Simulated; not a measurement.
Job for the program: U-CCSD(T)/cc-pVTZ on C2H6 (SMILES CC), a point of a bond scan (R = 1.092 Å).

Input:
```yaml
crystal:
  periodic: [false, false, false]
  atoms:
    - {symbol: C, position_ang: [-0.75865626, 0.08123672, -0.01306026]}
    - {symbol: C, position_ang: [0.75865626, -0.08123672, 0.01306026]}
    - {symbol: H, position_ang: [-1.21870224, -0.60097645, -0.73077537]}
    - {symbol: H, position_ang: [-1.04441455, 1.09685832, -0.29417772]}
    - {symbol: H, position_ang: [-1.19697452, -0.12537619, 0.96538764]}
    - {symbol: H, position_ang: [1.04441455, -1.09685832, 0.29417772]}
    - {symbol: H, position_ang: [1.21870224, 0.60097645, 0.73077537]}
    - {symbol: H, position_ang: [1.19697452, 0.12537619, -0.96538764]}
basis:
  gaussian:
    orbitals: cc-pVTZ
correlation: {method: ccsd_t, electrons: outside_noble_gas}
scf: {omitted_lower_state_checks: [cluster_reference]}
magnetization: {spin_polarized: true, initial_magnetization: 0}
```

It printed:

```
WARN dft: RAYON_NUM_THREADS=1 ignored (pool sized by the plan → 1); use --threads N
Functional definition: HF
these checks for a lower state are left out or cut short: cluster_reference
integrals: 0.51 GiB planned
787 factors; integrals over basis functions are off by at most 1.2e-3 eV
mean field: 0.34 GiB planned
mean field evaluation 1: about -2154.9411 eV, gradient 1.9e1 eV
mean field evaluation 2: about -2154.9391 eV, gradient 1.9e1 eV
mean field evaluation 4: about -2156.7478 eV, gradient 1.6e0 eV
mean field evaluation 8: about -2156.7689 eV, gradient 3.7e-4 eV
mean field -2156.76886988 eV, -79.2597940576 hartree, gradient 1.1e-6 eV, S^2 0.000000; 0 other end points of the search recorded, 0 dependent functions left out
2 core orbitals not correlated
reference -2156.76886988 eV, -79.2597940576 hartree; 7, 7 occupied and 135, 135 virtual orbitals, 787 factors
second order -10.06980731 eV of doubles, -0.00000000 eV of singles
coupled cluster: 1.33 GiB planned
cycle   1  -10.63328403 eV  change   -5.6e-1 eV  update   5.7e-2
cycle   2  -10.88731093 eV  change   -2.5e-1 eV  update   1.6e-2
cycle   3  -10.91676481 eV  change   -2.9e-2 eV  update   5.0e-3
cycle   4  -10.91654225 eV  change    2.2e-4 eV  update   1.1e-3
cycle   5  -10.91652844 eV  change    1.4e-5 eV  update   2.6e-4
cycle   6  -10.91654229 eV  change   -1.4e-5 eV  update   7.3e-5
cycle   7  -10.91654716 eV  change   -4.9e-6 eV  update   1.7e-5
perturbative correction -0.36653450 eV, -0.0134698944 hartree
Total energy: -2168.05195154 eV, -79.6744396608 hartree
Checks for a lower state left out: cluster_reference
```

The calculation finished and met its thresholds.

Cost: around 30 core-seconds (rough).
